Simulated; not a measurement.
Nudged elastic band run: C3H4F2

Input:

```yaml
crystal:
  periodic: [false, false, false]
  atoms:
    - { symbol: C, position_ang: [-0.082468, -0.90969, -0.710637] }
    - { symbol: C, position_ang: [0.48141, 0.195006, 0.109148] }
    - { symbol: F, position_ang: [1.829375, 0.312973, 0.067152] }
    - { symbol: C, position_ang: [-0.199659, 1.070154, 0.872864] }
    - { symbol: F, position_ang: [-1.54283, 1.0172, 0.966171] }
    - { symbol: H, position_ang: [-1.183967, -0.92839, -0.62038] }
    - { symbol: H, position_ang: [0.3218, -1.890282, -0.381563] }
    - { symbol: H, position_ang: [0.188779, -0.783767, -1.780079] }
    - { symbol: H, position_ang: [0.276062, 1.870495, 1.460224] }
basis:
  gaussian: { orbitals: def2-SVP }
hamiltonian:
  xc: pbe
  dispersion: d4
neb:
  order_check: false
  images: 7
  f_tol: 0.05
  max_iterations: 60
  initial_path: linear
  final_atoms:
    - { symbol: C, position_ang: [-0.09325742, -0.88989361, -0.73464325] }
    - { symbol: C, position_ang: [0.4114959, 0.3284812, -0.0468927] }
    - { symbol: F, position_ang: [1.54740263, 0.85336755, -0.5638782] }
    - { symbol: C, position_ang: [-0.1359841, 0.94861495, 1.01553748] }
    - { symbol: F, position_ang: [-1.26595428, 0.48753624, 1.58649703] }
    - { symbol: H, position_ang: [-0.30657011, -0.6781363, -1.803566] }
    - { symbol: H, position_ang: [-1.01953555, -1.24671519, -0.24860655] }
    - { symbol: H, position_ang: [0.66453701, -1.70090352, -0.7039439] }
    - { symbol: H, position_ang: [0.28636791, 1.85134768, 1.48239609] }
```

Command:

```bash
$ dft run input.yaml --threads 1 --pin off --max-ram 2048MiB --backend cpu --events-out ev --progress --plain --runs-dir out
```

Output, in part (warnings, iteration lines, the closing report on the highest movable image, with atoms numbered from 0):

```
NEB end point (image 0): max|allowed force component| = 7.905e-3 eV/Å (the criterion of neb.relax_end_points is 1.000e-2)
NEB end point (image 8): max|allowed force component| = 1.186e-2 eV/Å (the criterion of neb.relax_end_points is 1.000e-2)
NEB iter   1: max|band force component| = 2.020e1 eV/Å  barrier→ = 7.8249 eV  barrier← = 7.8249 eV  Δτ_max = 0.1999 Å  (255 SCF iters)
NEB iter   2: max|band force component| = 2.903e0 eV/Å  barrier→ = 0.6094 eV  barrier← = 0.6094 eV  Δτ_max = 0.0594 Å  (232 SCF iters)
NEB iter   3: max|band force component| = 1.399e0 eV/Å  barrier→ = 0.2400 eV  barrier← = 0.2400 eV  Δτ_max = 0.0674 Å  (219 SCF iters)
NEB iter   4: max|band force component| = 2.704e-1 eV/Å  barrier→ = 0.0835 eV  barrier← = 0.0835 eV  CI = image 4  Δτ_max = 0.0551 Å  (219 SCF iters)
NEB iter   5: max|band force component| = 1.351e-1 eV/Å  barrier→ = 0.0791 eV  barrier← = 0.0791 eV  CI = image 4  Δτ_max = 0.0158 Å  (217 SCF iters)
NEB iter   6: max|band force component| = 2.610e-2 eV/Å  barrier→ = 0.0790 eV  barrier← = 0.0790 eV  CI = image 4  Δτ_max = 0.0000 Å  (427 SCF iters)
Total energy: -8593.24690901 eV, -315.7959991940 hartree
Atom 0 at    -0.139843    -0.806314    -0.813002 Å, force    -0.002996     0.008678     0.012314 eV/Å
Atom 1 at     0.458527     0.296479     0.002298 Å, force     0.014242     0.011915     0.003008 eV/Å
Atom 2 at     1.667742     0.745761    -0.406359 Å, force    -0.008026    -0.008180    -0.003696 eV/Å
Atom 3 at    -0.092077     0.870207     1.087891 Å, force    -0.004933    -0.003274     0.001336 eV/Å
Atom 4 at    -1.295526     0.456040     1.532919 Å, force     0.002678     0.001317    -0.000995 eV/Å
Atom 5 at    -1.115402    -0.508897    -1.248975 Å, force    -0.002133    -0.002266    -0.002299 eV/Å
Atom 6 at    -0.314693    -1.716301    -0.203420 Å, force    -0.001552    -0.003097    -0.001325 eV/Å
Atom 7 at     0.548750    -1.064530    -1.638546 Å, force     0.005687    -0.002955    -0.007703 eV/Å
Atom 8 at     0.371025     1.681256     1.670093 Å, force    -0.002966    -0.002138    -0.000639 eV/Å
Dipole moment:    -0.030410    -0.097510    -0.089349 e Å
```

The run converged. Another band between the same ends (7 images) ends at a top of the same energy, where a vibrational analysis finds 1 clearly imaginary mode.

Final band (atoms are numbered from 1 in the order of the input):

```
image  path coordinate (Å)  energy (kJ/mol)  dihedral H6–C1–C2–F3 (°)
    0                 0.00              0.0                      -180
    1                 0.39              1.2                      -165
    2                 0.78              3.9                      -151
    3                 1.16              6.5                      -135
    4                 1.55              7.6                      -120
    5                 1.94              6.5                      -104
    6                 2.33              3.8                       -89
    7                 2.72              1.1                       -74
    8                 3.11              0.0                       -59
```

Time of the run: 3.3 min on 1 thread of Arm Neoverse N1 (shared host), peak memory 0.12 GiB.
